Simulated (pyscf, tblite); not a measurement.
Routes from •H₂C–OH

Candidate steps break at most two bonds and form at most two. Each was searched with GFN2-xTB (tblite) first. PySCF, gas phase, ωB97X-D3(BJ)/def2-SVP geometries. MP2 and CC: frozen core, UHF for open shells. ΔMP2 is the change of the MP2 total energy from the triple- to the quadruple-zeta basis. Energies: CCSD(T)/def2-TZVPP + ΔMP2(QZVPP), kJ/mol, from the reactant's lowest minimum found, doublet surface.

```json
[
 {"products": "H₃C–O•", "type": "hydrogen shift", "ΔE‡": "175.8", "ΔE": "+39.9", "ΔG‡ 298 K": "162.8", "ΔG‡ 900 K": "167.2", "ν‡ (cm⁻¹)": "2068i"},
 {"products": "H₂C=O + H•", "type": "bond scission", "ΔE‡": "192.0", "ΔE": "+147.9", "ΔG‡ 298 K": "164.6", "ΔG‡ 900 K": "157.7", "ν‡ (cm⁻¹)": "1580i"}
]
```

Candidates for which no direct saddle was found, with how the search ended (this doesn't prove that none exists):
- CH₂ + OH: products over 85 kcal/mol up at GFN2-xTB; not searched further

Plain bond fissions and candidates not yet searched are not listed, and one of them may be faster. Each barrier is that of the saddle found; lower ones may exist. The CCSD(T) − MP2 part came from the unnamed code, without density fitting, on the same reference. A UHF reference is spin-contaminated (<S²> up to 0.95), which harms MP2 most. The orbital near-degeneracy of the XH₃O or XH₃S radical is left out.
